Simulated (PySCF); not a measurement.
Worked example for 2-butanethiol: proton affinity at atom S5

Structure: `CC[C@H](C)S` (C4H10S). Atom numbers as in the mapped SMILES `[CH3:1][CH2:2][C@H:3]([CH3:4])[SH:5]`.

Level of theory: ωB97X-D3(BJ)/def2-TZVP single points in PySCF, grid level 2; every species was optimised with PBE0-D3(BJ)/def2-SVP. ωB97X-D3(BJ) is ωB97X-V with D3(BJ) in place of VV10. Thermal corrections: PBE0-D3(BJ)/def2-SVP frequencies, unscaled, ideal gas at 298.15 K and 1 bar, quasi-RRHO entropy.

Step: `CC[C@H](C)[SH2+]` → `CC[C@H](C)S` + H⁺.

| species | charge | multiplicity | E / Eh |
| --- | --- | --- | --- |
| `CC[C@H](C)[SH2+]` | 1 | 1 | -557.148254 |
| `CC[C@H](C)S` | 0 | 1 | -556.825697 |

Thermal terms, products less reactant: Δ(H − E) = -20.83 kJ/mol, Δ(G − E) = -52.03 kJ/mol (the bare proton has no electronic energy, H = 5/2 RT). 1 Eh = 2625.50 kJ/mol.

Task: What are ΔE, ΔH and ΔG of this step?

Result: ΔE = 0.322557 Eh = 846.87 kJ/mol; ΔH = 826.0 kJ/mol; ΔG = 794.8 kJ/mol, all in the gas phase at 298.15 K and 1 bar. The digits show the arithmetic; the method itself can be off by 10 kJ/mol or more.

Run times: 3 timed runs behind this (inputs of 15 to 16 atoms) took 11 s to 12 min of wall time each, on one thread of Arm Neoverse V2. The hosts were shared with other jobs, which can slow a run.
